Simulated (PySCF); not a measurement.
C₃H₇NO₂.
InChI=1S/C3H7NO2/c1-3(2)4(5)6/h3H,1-2H3

Torsions of this conformer, `[CH3:1][CH:2]([CH3:3])[N+:4](=[O:5])[O-:6]`: C1–C2–N4–O5 -126°.

The closed-shell ground state was solved at several levels (PySCF, density fitting, gas phase, non-relativistic). Isolated species at its PBE0-D3(BJ)/def2-SVP geometry (one conformer only).

```csv
level,basis functions,HOMO (eV),LUMO (eV),gap (eV),dipole (D)
B97-D/pcSseg-1,137,-6.71,-2.65,4.06,3.59
B3LYP/pcSseg-1,137,-8.22,-1.87,6.35,3.77
mPW1PW91/pcSseg-1,137,-8.57,-1.63,6.94,3.83
KT3/pcSseg-1,137,-6.82,-2.59,4.23,3.51
KT2/pcSseg-1,137,-6.85,-2.59,4.26,3.57
```

Task: What might PBE0/pcSseg-1 (137 basis functions) give for the same quantities?

Result: HOMO -8.52 eV, LUMO -1.59 eV, gap 6.93 eV, dipole 3.81 D.

Task: In the pcSseg-1 basis, how does the gap go with the fixed share of exact exchange?

Result: B97-D (0 %) 4.06 eV; KT3 (0 %) 4.23 eV; KT2 (0 %) 4.26 eV; B3LYP (20 %) 6.35 eV; PBE0 (25 %) 6.93 eV; mPW1PW91 (25 %) 6.94 eV. Each rise in the share widens the gap here.

Task: How far do the dipole and the HOMO energy spread over the levels?

Result: The dipole runs from 3.51 to 3.83 D (mean 3.68 D) and the HOMO from -8.57 to -6.71 eV.

Wall times with 13 atoms in the input: PBE0/pcSseg-1 NMR shielding, 7.8 s; B3LYP/pcSseg-1 NMR shielding, 7.9 s; mPW1PW91/pcSseg-1 NMR shielding, 8 s; KT3/pcSseg-1 NMR shielding, 14 s; B97-D/pcSseg-1 NMR shielding, 14 s; KT2/pcSseg-1 NMR shielding, 14 s. They ran on one thread of Arm Neoverse V2. This isn't a like-for-like benchmark. The hosts were shared, so the times are rough.
